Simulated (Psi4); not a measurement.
# UMP2/6-311+G(d,p) (sweep point 8) run of BH2O (SMILES B[O])

Aim: the vertical ionisation energy of BH2O at UMP2/6-311+G** (sweep point 8), from 2 runs. 

The results are computed with Psi4 1.11.

2 further runs of the same task are left out: 2 set aside as unsound or not needed.

## Step 1: The molecule

BH2O has 4 atoms, charge 0, and is taken as a doublet. As SMILES, `B[O]`. The shape is that of a PBE0-D4/def2-TZVP optimisation.

Bond lengths: B1–O2 1.281 Å, B1–H3 1.211 Å, B1–H4 1.211 Å. Angles: O2–B1–H3 119.9°, O2–B1–H4 119.9°, H3–B1–H4 120.2°.

## Step 2: A single-point energy at UMP2/6-311+G(d,p) (sweep point 8)

Input file job.py:

```python
import psi4

psi4.set_memory('1600 MB')
psi4.set_num_threads(1)
psi4.core.set_output_file('psi4.out', False)

m = psi4.geometry("""
0 2
B     -0.001100    -0.010300    -0.015100
O      1.025300    -0.340800     0.676900
H     -1.052600    -0.587700     0.151600
H      0.083900     0.878500    -0.833600
units angstrom
symmetry c1
""")

psi4.set_options({
    'basis': '6-311+G**',
    'reference': 'uhf',
    'puream': True,
    'scf_type': 'pk',
    'num_frozen_docc': 2,
    'mp2_type': 'conv',
    'maxiter': 100,
})

energy_value = psi4.energy('mp2')
print('E =', round(energy_value, 9))
```

Run with:

```
$ python job.py
```

psi4.out:

```text
[...]
  Running in c1 symmetry.
[...]
  Nuclear repulsion =   25.066185915136671
[...]
  Multiplicity = 2
[...]
  Nalpha       = 8
  Nbeta        = 7
[...]
    Number of basis functions: 56
[...]
   @UHF iter   1:  -100.55417256252079   -8.88043e-01   8.85171e-03 ADIIS/DIIS
[...]
   @UHF iter  15:  -100.72921412144491   -4.41958e-12   6.23874e-09 DIIS
[...]
   @S^2 Observed:                7.682087655E-01
[...]
    Orbital Energies [Eh]
    ---------------------
    Alpha Occupied:
       1A    -20.653900     2A     -7.628650     3A     -1.433988
       4A     -0.738398     5A     -0.719091     6A     -0.616918
       7A     -0.604806     8A     -0.482886
    Alpha Virtual:
       9A      0.058284    10A      0.064796    11A      0.074723
      12A      0.077490    13A      0.159825    14A      0.234456
      15A      0.262945    16A      0.270994    17A      0.288277
      18A      0.311672    19A      0.316950    20A      0.359721
      21A      0.489280    22A      0.540296    23A      0.546877
      24A      0.692883    25A      0.726092    26A      0.884484
[...]
  @UHF Final Energy:  -100.72921412144491
   => Energetics <=
    Nuclear Repulsion Energy =             25.0661859151366713
    One-Electron Energy =                -186.8257549400978519
    Two-Electron Energy =                  61.0303549035162902
    Total Energy =                       -100.7292141214448975
  UHF NO Occupations:
  HONO-2 :    6  A 1.9972249
  HONO-1 :    7  A 1.9962020
[...]
 Multipole Moments:
 ------------------------------------------------------------------------------------
     Multipole            Electronic (a.u.)      Nuclear  (a.u.)        Total (a.u.)
 ------------------------------------------------------------------------------------
 L = 1.  Multiply by 2.5417464519 to convert [e a0] to [Debye]
 Dipole X            :          1.0593574           -1.3939566           -0.3345992
 Dipole Y            :         -0.3413643            0.4490229            0.1076587
 Dipole Z            :          0.7144667           -0.9399742           -0.2255076
 Magnitude           :                                                    0.4176131
[...]
	SCS-MP2 Total Energy (a.u.)        :  -100.98010336135593
	SOS-MP2 Total Energy (a.u.)        :  -100.98015160544142
	SCSN-MP2 Total Energy (a.u.)       :  -100.83087861694280
[...]
	SOS-PI-MP2 Total Energy (a.u.)     :  -100.99945448882578
[...]
	MP2 Total Energy (a.u.)            :  -100.98000687318491
[...]
```

On the terminal:

```text
E = -100.980006873
```

It took 3.3 s on 1 thread of Intel Xeon Platinum 8259CL at 2.50GHz (Skylake/Cascade Lake), shared host; peak memory 0.23 GiB.

## Step 3: The singlet cation at the same level

Input file run.py:

```python
import psi4

psi4.set_memory('1600 MB')
psi4.set_num_threads(1)
psi4.core.set_output_file('psi4.out', False)

molecule = psi4.geometry("""
1 1
B     -0.001100    -0.010300    -0.015100
O      1.025300    -0.340800     0.676900
H     -1.052600    -0.587700     0.151600
H      0.083900     0.878500    -0.833600
symmetry c1
""")

psi4.set_options({
    'basis': '6-311+G**',
    'puream': True,
    'scf_type': 'pk',
    'num_frozen_docc': 2,
    'mp2_type': 'conv',
})

E, wfn = psi4.energy("mp2", molecule=molecule, return_wfn=True)
print(f'mp2 energy: {E:.10f} Eh')
```

Run with:

```
$ python run.py
```

psi4.out:

```text
[...]
  Running in c1 symmetry.
[...]
  Nuclear repulsion =   25.066185915136671
[...]
  Multiplicity = 1
[...]
  Nalpha       = 7
  Nbeta        = 7
[...]
    Number of basis functions: 56
[...]
   @RHF iter   1:  -100.09556902426027   -4.29440e-01   7.55519e-03 DIIS/ADIIS
[...]
   @RHF iter  11:  -100.25335484001363   -2.27374e-12   8.41994e-09 DIIS
[...]
    Orbital Energies [Eh]
    ---------------------
    Doubly Occupied:
       1A    -21.075523     2A     -7.970145     3A     -1.732480
       4A     -1.079867     5A     -0.960958     6A     -0.927735
       7A     -0.868927
[...]
  @RHF Final Energy:  -100.25335484001363
   => Energetics <=
    Nuclear Repulsion Energy =             25.0661859151366713
    One-Electron Energy =                -181.4078084658158900
    Two-Electron Energy =                  56.0882677106655976
    Total Energy =                       -100.2533548400136283
[...]
 Multipole Moments:
 ------------------------------------------------------------------------------------
     Multipole            Electronic (a.u.)      Nuclear  (a.u.)        Total (a.u.)
 ------------------------------------------------------------------------------------
 L = 1.  Multiply by 2.5417464519 to convert [e a0] to [Debye]
 Dipole X            :          0.3747190           -1.3939566           -1.0192376
 Dipole Y            :         -0.1206898            0.4490229            0.3283332
 Dipole Z            :          0.2526695           -0.9399742           -0.6873048
 Magnitude           :                                                    1.2724134
[...]
	SCS-MP2 Total Energy (a.u.)        :  -100.53086047046108
	SOS-MP2 Total Energy (a.u.)        :  -100.51006694448870
	SCSN-MP2 Total Energy (a.u.)       :  -100.36314465714779
[...]
	SOS-PI-MP2 Total Energy (a.u.)     :  -100.55285229523454
[...]
	MP2 Total Energy (a.u.)            :  -100.52966217165999
[...]
```

On the terminal:

```text
mp2 energy: -100.5296621717 Eh
```

Wall time 2.6 s (1 thread of Intel Xeon Platinum 8259CL at 2.50GHz (Skylake/Cascade Lake), shared host); peak memory 0.22 GiB.

## Step 4: Results

At UMP2/6-311+G** (sweep point 8), 2 core orbitals frozen:

| quantity | value |
| --- | --- |
| doublet BH2O: total energy | -100.98001 Eh |
| doublet BH2O: HOMO energy (Hartree–Fock orbitals) (highest over α and β) | -13.14 eV |
| doublet BH2O: LUMO energy (Hartree–Fock orbitals) (lowest over α and β) | 1.37 eV |
| doublet BH2O: correlation energy (2 core orbitals frozen) | -250.8 mEh |
| doublet BH2O: ⟨S²⟩ of the reference determinant | 0.768 |
| singlet cation: total energy | -100.52966 Eh |
| singlet cation: HOMO energy (Hartree–Fock orbitals) | -23.64 eV |
| singlet cation: LUMO energy (Hartree–Fock orbitals) | -10.74 eV |
| singlet cation: HOMO–LUMO gap (Hartree–Fock orbitals) | 12.90 eV |
| singlet cation: correlation energy (2 core orbitals frozen) | -276.3 mEh |
| vertical ionisation energy (to the singlet cation) | 12.255 eV |

What this shows: The vertical ionisation energy comes to 12.25 eV (1182 kJ/mol). Only the singlet of the ionised species was computed; a triplet could lie lower.
